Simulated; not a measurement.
The input, for the program:

```yaml
crystal:
  periodic: [false, false, false]
  atoms:
    - {symbol: B, position_ang: [0.162529, 0.000000, 1.780941]}
    - {symbol: Be, position_ang: [-0.200903, 0.000000, -0.228861]}
    - {symbol: H, position_ang: [0.038374, 0.000000, -1.552080]}
basis:
  gaussian: {orbitals: def2-SVP}
magnetization: {spin_polarized: false}
hamiltonian: {pseudopotentials: {relativity: scalar}}
correlation: {method: ccsd_t, electrons: outside_noble_gas}
accuracy: high
scf: {lower_state_search: full}
```

```sh
$ dft run in.yaml --threads 1 --pin off --events-out ev --progress --plain --max-ram 2393MiB
```

Roughly how long does this take on 1 thread of AMD EPYC 9B45, shared host, and how much host memory?

0.27 s wall and 0.15 GiB.

```
593 factors; integrals over basis functions are off by at most 2.3e-9 eV
mean field evaluation 1: about -1079.0222 eV, gradient 1.0e1 eV
mean field evaluation 2: about -1079.0198 eV, gradient 1.0e1 eV
mean field evaluation 4: about -1079.9841 eV, gradient 9.3e-1 eV
mean field evaluation 8: about -1079.9963 eV, gradient 3.8e-3 eV
mean field evaluation 16: about -1079.8708 eV, gradient 3.5e0 eV
mean field evaluation 32: about -1073.4161 eV, gradient 2.0e1 eV
mean field evaluation 64: about -1077.0981 eV, gradient 5.6e0 eV
mean field evaluation 96: about -1077.3022 eV, gradient 6.4e-2 eV
mean field evaluation 128: about -1077.2654 eV, gradient 1.3e0 eV
mean field evaluation 160: about -1067.3776 eV, gradient 5.0e-1 eV
...
cycle  23  -3.10088043 eV  change   -1.3e-9 eV  update   3.7e-8
cycle  24  -3.10088045 eV  change   -2.0e-8 eV  update   2.5e-8
cycle  25  -3.10088046 eV  change   -6.1e-9 eV  update   2.0e-8
cycle  26  -3.10088045 eV  change    8.6e-9 eV  update   1.6e-8
cycle  27  -3.10088044 eV  change    1.3e-8 eV  update   1.2e-8
cycle  28  -3.10088043 eV  change    6.1e-9 eV  update   6.3e-9
cycle  29  -3.10088043 eV  change   -1.6e-9 eV  update   2.8e-9
cycle  30  -3.10088043 eV  change  -2.6e-10 eV  update   1.7e-9
cycle  31  -3.10088043 eV  change   2.7e-10 eV  update   1.0e-9
cycle  32  -3.10088043 eV  change  -1.9e-11 eV  update  4.9e-10
perturbative correction -0.06655093 eV, -0.0024457014 hartree
Total energy: -1083.16376334 eV, -39.8055341079 hartree
Relativity: scalar
```
